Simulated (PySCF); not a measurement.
# C3H6O2 (SMILES C1COCO1): levels of theory compared

We compute a comparison of 6 runs (HF/STO-3G, HF/3-21G, B3LYP/6-31G*, B2PLYP/def2-SVP, wB97M-V/def2-SVP, SCS-MP2/def2-SVP) of C3H6O2. The job is set up through a Python script.

Program for the calculation: PySCF 2.14.0.

1 further run of the same task is left out (set aside as unsound or not needed).

## Step 1: The system as given

The species is C3H6O2 (11 atoms), meant as a singlet with charge 0. As SMILES, `C1COCO1`. One bond was lengthened or shortened from a relaxed shape.

Bond lengths: C1–C2 1.527 Å, C2–O3 1.412 Å, O3–C4 1.395 Å, C1–O5 1.419 Å, C4–O5 1.407 Å, C1–H6 1.094 Å, C1–H7 1.094 Å, C2–H8 1.253 Å, C2–H9 1.099 Å, C4–H10 1.104 Å, C4–H11 1.092 Å. Some angles: C1–C2–O3 102.9°, C2–C1–O5 103.8°, C2–O3–C4 103.8°, O3–C4–O5 107.1°, C1–O5–C4 107.4°, C1–C2–H8 114.0°, C1–C2–H9 111.3°, O3–C2–H8 108.8°, O3–C2–H9 110.5°, C2–C1–H6 112.5°.

## Step 2: A single-point energy at HF/STO-3G (run 1)

Input file calc.py:

```python
from pyscf import gto, scf

molecule = gto.M(
    atom='''
C      0.108861     1.030620    -0.318169
C      0.087201    -0.411310    -0.818959
O     -0.495639    -1.110460     0.260771
C      0.024971    -0.475040     1.388071
O      0.088341     0.899560     1.094941
H      1.005371     1.570700    -0.635929
H     -0.776399     1.589480    -0.636319
H     -0.617960    -0.586160    -1.839710
H      1.103491    -0.781340    -1.012179
H      1.035911    -0.855100     1.614861
H     -0.644219    -0.642860     2.234241
''',
    verbose=4,
    spin=0,
    basis='sto-3g',
    max_memory=1860,
)

mf = scf.RHF(molecule)
mf.conv_tol = 1e-10
mf.kernel()
if not mf.converged:
    mf = mf.newton().run(mf.mo_coeff, mf.mo_occ)

etot = mf.e_tot
print('E = %.10f Eh' % etot)
```

The run is started by

```sh
$ OMP_NUM_THREADS=1 python calc.py
```

What it wrote:

```text
PySCF version 2.14.0

[INPUT] num. atoms = 11
[INPUT] num. electrons = 40
[INPUT] charge = 0
[INPUT] spin (= nelec alpha-beta = 2S) = 0
[INPUT] symmetry False subgroup None
[INPUT] Mole.unit = angstrom
[INPUT] Symbol           X                Y                Z      unit          X                Y                Z       unit  Magmom
[INPUT]  1 C      0.108861000000   1.030620000000  -0.318169000000 AA    0.205717475646   1.947589538499  -0.601252271327 Bohr   0.0
[INPUT]  2 C      0.087201000000  -0.411310000000  -0.818959000000 AA    0.164786007788  -0.777263252295  -1.547608217248 Bohr   0.0
[INPUT]  3 O     -0.495639000000  -1.110460000000   0.260771000000 AA   -0.936621966653  -2.098465272285   0.492785771229 Bohr   0.0
[INPUT]  4 C      0.024971000000  -0.475040000000   1.388071000000 AA    0.047188351057  -0.897695498213   2.623074031451 Bohr   0.0
[INPUT]  5 O      0.088341000000   0.899560000000   1.094941000000 AA    0.166940295570   1.699922032614   2.069138612557 Bohr   0.0
[INPUT]  6 H      1.005371000000   1.570700000000  -0.635929000000 AA    1.899875843580   2.968192823854  -1.201731644669 Bohr   0.0
[INPUT]  7 H     -0.776399000000   1.589480000000  -0.636319000000 AA   -1.467181473386   3.003681880474  -1.202468637857 Bohr   0.0
[INPUT]  8 H     -0.617960000000  -0.586160000000  -1.839710000000 AA   -1.167775155936  -1.107681865175  -3.476548048624 Bohr   0.0
[INPUT]  9 H      1.103491000000  -0.781340000000  -1.012179000000 AA    2.085295770922  -1.476518610168  -1.912741099036 Bohr   0.0
[INPUT] 10 H      1.035911000000  -0.855100000000   1.614861000000 AA    1.957588079424  -1.615904809116   3.051645019241 Bohr   0.0
[INPUT] 11 H     -0.644219000000  -0.642860000000   2.234241000000 AA   -1.217397474241  -1.214829336438   4.222103586274 Bohr   0.0

nuclear repulsion = 194.699826646334
number of shells = 21
number of NR pGTOs = 93
number of NR cGTOs = 31
basis = sto-3g
ecp = {}

******** <class 'pyscf.scf.hf.RHF'> ********
method = RHF
initial guess = minao
damping factor = 0
level_shift factor = 0
DIIS = <class 'pyscf.scf.diis.CDIIS'>
diis_start_cycle = 1
diis_space = 8
diis_damp = 0
SCF conv_tol = 1e-10
SCF conv_tol_grad = None
SCF max_cycles = 50
direct_scf = True
direct_scf_tol = 1e-13
Set gradient conv threshold to 1e-05
Initial guess from minao.
init E= -264.462962037409
  HOMO = -0.26540770919065  LUMO = 0.342080104129664  gap/eV = 16.53059
cycle= 1 E= -263.253448887583  delta_E= 1.21  |g|= 0.616  |ddm|= 4.13
  HOMO = -0.25322288046454  LUMO = 0.461479986704902  gap/eV = 19.44806
cycle= 2 E= -263.378276000536  delta_E= -0.125  |g|= 0.19  |ddm|= 0.986
  HOMO = -0.324939441596527  LUMO = 0.493824644150352  gap/eV = 22.27971
cycle= 3 E= -263.388849482342  delta_E= -0.0106  |g|= 0.0324  |ddm|= 0.245
  HOMO = -0.334516523040387  LUMO = 0.49020789247787  gap/eV = 22.44189
cycle= 4 E= -263.389457235538  delta_E= -0.000608  |g|= 0.00357  |ddm|= 0.0788
  HOMO = -0.333213242146224  LUMO = 0.491489612367105  gap/eV = 22.44131
cycle= 5 E= -263.38946454948  delta_E= -7.31e-06  |g|= 0.000908  |ddm|= 0.00796
  HOMO = -0.333413757293484  LUMO = 0.49134064008824  gap/eV = 22.44271
cycle= 6 E= -263.389465040136  delta_E= -4.91e-07  |g|= 0.000144  |ddm|= 0.00225
  HOMO = -0.333479941192303  LUMO = 0.491326102510556  gap/eV = 22.44412
cycle= 7 E= -263.389465050606  delta_E= -1.05e-08  |g|= 2.61e-05  |ddm|= 0.000315
  HOMO = -0.333479489426414  LUMO = 0.491329304921328  gap/eV = 22.44419
cycle= 8 E= -263.389465051064  delta_E= -4.58e-10  |g|= 6.92e-06  |ddm|= 6.72e-05
  HOMO = -0.333478785276327  LUMO = 0.491328775988853  gap/eV = 22.44416
cycle= 9 E= -263.389465051101  delta_E= -3.68e-11  |g|= 2.18e-06  |ddm|= 1.99e-05
  HOMO = -0.333479101432705  LUMO = 0.491328809175578  gap/eV = 22.44417
Extra cycle  E= -263.389465051104  delta_E= -3.69e-12  |g|= 1.01e-06  |ddm|= 4.66e-06
converged SCF energy = -263.389465051104
E = -263.3894650511 Eh
```

It took 1.4 s on 1 thread of Intel Xeon at 2.70GHz, shared host; peak memory 0.1 GiB.

## Step 3: A single-point energy at HF/3-21G (run 2)

Input file geometry.xyz:

```xyz
11

C      0.108861     1.030620    -0.318169
C      0.087201    -0.411310    -0.818959
O     -0.495639    -1.110460     0.260771
C      0.024971    -0.475040     1.388071
O      0.088341     0.899560     1.094941
H      1.005371     1.570700    -0.635929
H     -0.776399     1.589480    -0.636319
H     -0.617960    -0.586160    -1.839710
H      1.103491    -0.781340    -1.012179
H      1.035911    -0.855100     1.614861
H     -0.644219    -0.642860     2.234241
```

Input file input.py:

```python
from pyscf import gto, scf

molecule = gto.M(
    atom='geometry.xyz',
    verbose=3,
    max_memory=1860,
    basis='3-21g',
)

mf = scf.RHF(molecule)
mf.conv_tol = 1e-10
mf.kernel()
if not mf.converged:
    mf = mf.newton().run(mf.mo_coeff, mf.mo_occ)

e_final = mf.e_tot
print(f'total energy: {e_final:.8f} hartree')
```

The run is started by

```sh
$ OMP_NUM_THREADS=1 python input.py
```

What it wrote:

```text
converged SCF energy = -265.290363835919
total energy: -265.29036384 hartree
```

It took 1.4 s on 1 thread of Intel Xeon at 2.70GHz, shared host; peak memory 0.11 GiB.

Runs 3 to 5 aren't shown in full; the table further down has their settings and results.

## Step 4: The energy at SCS-MP2/def2-SVP (run 6)

Input file calc.py:

```python
from pyscf import gto, mp

molecule = gto.Mole()
molecule.atom = '''
C    0.108861   1.030620  -0.318169
C    0.087201  -0.411310  -0.818959
O   -0.495639  -1.110460   0.260771
C    0.024971  -0.475040   1.388071
O    0.088341   0.899560   1.094941
H    1.005371   1.570700  -0.635929
H   -0.776399   1.589480  -0.636319
H   -0.617960  -0.586160  -1.839710
H    1.103491  -0.781340  -1.012179
H    1.035911  -0.855100   1.614861
H   -0.644219  -0.642860   2.234241
'''
molecule.max_memory = 1860
molecule.verbose = 3
molecule.basis = 'def2-svp'
molecule.build()

mf = molecule.RHF()
mf.conv_tol = 1e-10
mf.kernel()
if not mf.converged:
    mf = mf.newton().run(mf.mo_coeff, mf.mo_occ)

pt = mp.MP2(mf, frozen=5).run()
e_tot = mf.e_tot + 1.2 * pt.e_corr_os + pt.e_corr_ss / 3
print('E = %.10f Eh' % e_tot)
```

The run is started by

```sh
$ OMP_NUM_THREADS=1 python calc.py
```

What it wrote:

```text
converged SCF energy = -266.575283203173
E(RMP2) = -267.3487888274  E_corr = -0.773505624227702
E(SCS-RMP2) = -267.337016225824  E_corr = -0.76173302265082
E = -267.3370162258 Eh
```

Run time: 3.3 s. Hardware: 1 thread of Intel Xeon at 2.70GHz, shared host; peak memory 0.27 GiB.

## Step 5: The series

```
run                               level  integration grid  frozen core orbitals  energy (Eh)  dipole moment (D) of the reference  HOMO energy (eV)  LUMO energy (eV)  wall time
  1                           HF/STO-3G                 –                     –  -263.389465                                1.26             -9.07             13.37      1.4 s
  2                            HF/3-21G                 –                     –  -265.290364                                1.83            -11.30              6.42      1.4 s
  3  B3LYP/6-31G* (spherical functions)                 5                     –  -268.327455                                1.33             -6.95              1.94       44 s
  4                     B2PLYP/def2-SVP                 5                     5  -267.861843                                1.48             -8.95              2.63       29 s
  5                    wB97M-V/def2-SVP                 5                     –  -268.024166                                1.39             -9.78              3.29    3.6 min
  6                    SCS-MP2/def2-SVP                 –                     5  -267.337016                                1.63            -11.59              4.63      3.3 s
```

## Step 6: Outcome

| quantity | value |
| --- | --- |
| run 6: total energy | -267.33702 Eh |
| run 6: dipole moment (Hartree–Fock density) | 1.63 D |
| run 6: HOMO energy (Hartree–Fock orbitals) | -11.59 eV |
| run 6: LUMO energy (Hartree–Fock orbitals) | 4.63 eV |
| run 6: HOMO–LUMO gap (Hartree–Fock orbitals) | 16.22 eV |
| run 6: correlation energy (5 core orbitals frozen) | -761.7 mEh |

**Reading.** Over runs 1, 2, 3, 4, 5 the dipole moment (its size) runs from 1.26 D (HF/STO-3G) to 1.83 D (HF/3-21G). Over runs 1, 2, 3, 4, 5 the HOMO–LUMO gap runs from 8.89 eV (B3LYP/6-31G*) to 22.44 eV (HF/STO-3G). The two ends differ in method and basis. Totals of different functionals can't be ranked against each other. In run 1 the basis is minimal, so the values are rough. All runs together took 4.9 min, the longest 3.6 min.
